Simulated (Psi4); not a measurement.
# SiH2F2 (SMILES F[SiH2]F): OMP2/aug-cc-pVDZ (density fitting for correlation)

What is the vertical ionisation energy of SiH2F2 at OMP2/aug-cc-pVDZ (density fitting for correlation)? 

The calculation is run with Psi4 1.11.

## 1. The structure to begin with

SiH2F2 has 5 atoms, charge 0, and is taken as a singlet. As SMILES, `F[SiH2]F`. The shape is that of a PBE0-D4/def2-TZVP optimisation.

Bond lengths: F1–Si2 1.586 Å, Si2–F3 1.586 Å, Si2–H4 1.474 Å, Si2–H5 1.474 Å. Angles: F1–Si2–F3 108.0°, F1–Si2–H4 108.5°, F1–Si2–H5 108.5°, F3–Si2–H4 108.5°, F3–Si2–H5 108.5°, H4–Si2–H5 114.6°.

## 2. The energy at OMP2/aug-cc-pVDZ (density fitting for correlation)

The input, job.in:

```
memory 2200 MB

molecule system {
  0 1
  F     -1.079010     0.538200     0.980720
  Si    -0.005220    -0.000540    -0.054090
  F      1.247630    -0.520590     0.766910
  H     -0.590470    -1.138740    -0.786300
  H      0.427070     1.121680    -0.907250
  symmetry c1
}

set globals {
  basis           aug-cc-pVDZ
  puream          true
  e_convergence   1e-09
  d_convergence   1e-08
  scf_type        pk
  num_frozen_docc 7
}

e, wfn = energy("omp2", return_wfn=True)
```

Launch:

```console
$ psi4 job.in job.out -n 1
```

job.out, cut to the lines that bear on the results:

```text
[...]
  Running in c1 symmetry.
[...]
  Nuclear repulsion =  118.741930693433218
[...]
  Multiplicity = 1
[...]
  Nalpha       = 17
  Nbeta        = 17
[...]
    Number of basis functions: 91
[...]
   @RHF iter   1:  -489.05308788246180   -7.52493e-01   4.51929e-03 ADIIS/DIIS
[...]
   @RHF iter   9:  -489.11743265753648   -1.65983e-11   5.86496e-09 DIIS
[...]
    Orbital Energies [Eh]
    ---------------------
    Doubly Occupied:
       1A    -68.889564     2A    -26.316224     3A    -26.316217
       4A     -6.225821     5A     -4.334350     6A     -4.332983
       7A     -4.331515     8A     -1.622513     9A     -1.603465
      10A     -0.813238    11A     -0.726050    12A     -0.706141
      13A     -0.702988    14A     -0.669334    15A     -0.652421
      16A     -0.596539    17A     -0.500181
[...]
  @RHF Final Energy:  -489.11743265753648
   => Energetics <=
    Nuclear Repulsion Energy =            118.7419306934332184
    One-Electron Energy =                -917.0396395132486305
    Two-Electron Energy =                 309.1802761622789149
    Total Energy =                       -489.1174326575364830
[...]
 Multipole Moments:
 ------------------------------------------------------------------------------------
     Multipole            Electronic (a.u.)      Nuclear  (a.u.)        Total (a.u.)
 ------------------------------------------------------------------------------------
 L = 1.  Multiply by 2.5417464519 to convert [e a0] to [Debye]
 Dipole X            :          0.2456728           -0.3127915           -0.0671187
 Dipole Y            :          0.0256689           -0.0326621           -0.0069932
 Dipole Z            :          2.5463625           -3.2418887           -0.6955262
 Magnitude           :                                                    0.6987922
[...]
	Warning: cc_lambda option is changed to TRUE
	For this residual convergence, default PCG convergence is:     1.00e-07
[...]
	DF-MP2 Total Energy (a.u.)         :  -489.62986680640807
[...]
	DF-MP2 Total Energy (a.u.)         :  -489.63608387342055
[...]
	DF-OMP2 Total Energy (a.u.)        :  -489.63608387344226
[...]
```

It took 23 s on 1 thread of Intel Xeon Platinum 8259CL at 2.50GHz (Skylake/Cascade Lake), shared host; peak memory 0.42 GiB.

## 3. The doublet cation

The input, job.dat:

```
memory 2.2 GB

molecule system {
  1 2
  F
  Si 1 1.585591
  F 2 1.5856 1 107.97573
  H 2 1.474499 1 108.51585 3 117.43526
  H 2 1.474495 4 114.61632 1 -121.45526
  symmetry c1
}

set basis aug-cc-pVDZ
set reference uhf
set puream true
set e_convergence 1e-09
set d_convergence 1e-08
set scf_type pk
set num_frozen_docc 7
set maxiter 100

energy('omp2')
```

Launch:

```console
$ psi4 -n 1 job.dat job.out
```

job.out, cut to the lines that bear on the results:

```text
[...]
  Running in c1 symmetry.
[...]
  Nuclear repulsion =  118.741904054613244
[...]
  Multiplicity = 2
[...]
  Nalpha       = 17
  Nbeta        = 16
[...]
    Number of basis functions: 91
[...]
   @UHF iter   1:  -488.54388305821283   -2.43289e-01   4.87420e-03 ADIIS/DIIS
[...]
   @UHF iter  14:  -488.65192445298084   -3.63798e-12   5.05067e-09 DIIS
[...]
   @S^2 Observed:                8.018358164E-01
[...]
  @UHF Final Energy:  -488.65192445298084
   => Energetics <=
    Nuclear Repulsion Energy =            118.7419040546132436
    One-Electron Energy =                -907.4436230954981966
    Two-Electron Energy =                 300.0497945879041595
    Total Energy =                       -488.6519244529808361
  UHF NO Occupations:
  HONO-2 :   15  A 1.9991865
  HONO-1 :   16  A 1.9749000
[...]
 Multipole Moments:
 ------------------------------------------------------------------------------------
     Multipole            Electronic (a.u.)      Nuclear  (a.u.)        Total (a.u.)
 ------------------------------------------------------------------------------------
 L = 1.  Multiply by 2.5417464519 to convert [e a0] to [Debye]
 Dipole X            :          0.0000177            0.0000085            0.0000263
 Dipole Y            :         -0.7819397            2.6346512            1.8527115
 Dipole Z            :         -0.5683820            1.9150363            1.3466543
 Magnitude           :                                                    2.2904187
[...]
	Warning: cc_lambda option is changed to TRUE
	For this residual convergence, default PCG convergence is:     1.00e-07
[...]
	DF-SCS-MP2 Total Energy (a.u.)     :  -489.13779853180779
	DF-SOS-MP2 Total Energy (a.u.)     :  -489.12993930810137
[...]
	DF-SCS-OMP2 Total Energy (a.u.)    :  -489.14891197174421
	DF-SOS-OMP2 Total Energy (a.u.)    :  -489.10123703358965
	DF-SCS(N)-OMP2 Total Energy (a.u.) :  -488.88781425166866
[...]
	DF-OMP2 Total Energy (a.u.)        :  -489.16673743833235
[...]
```

Run time: 58 s. Hardware: 1 thread of Intel Xeon Platinum 8259CL at 2.50GHz (Skylake/Cascade Lake), shared host; peak memory 0.42 GiB.

## 4. What came out

Level: OMP2/aug-cc-pVDZ (density fitting for correlation), 7 core orbitals frozen.

| quantity | value |
| --- | --- |
| singlet SiH2F2: total energy | -489.63608 Eh |
| singlet SiH2F2: HOMO energy (Hartree–Fock orbitals) | -13.61 eV |
| singlet SiH2F2: LUMO energy (Hartree–Fock orbitals) | 1.20 eV |
| singlet SiH2F2: HOMO–LUMO gap (Hartree–Fock orbitals) | 14.81 eV |
| singlet SiH2F2: correlation energy (7 core orbitals frozen) | -518.7 mEh |
| doublet cation: total energy | -489.16674 Eh |
| doublet cation: HOMO energy (Hartree–Fock orbitals) (highest over α and β) | -22.35 eV |
| doublet cation: LUMO energy (Hartree–Fock orbitals) (lowest over α and β) | -11.74 eV |
| doublet cation: correlation energy (7 core orbitals frozen) | -514.8 mEh |
| doublet cation: ⟨S²⟩ of the reference determinant | 0.802 |
| vertical ionisation energy (to the doublet cation) | 12.772 eV |

The vertical ionisation energy comes to 12.77 eV (295 kcal/mol).
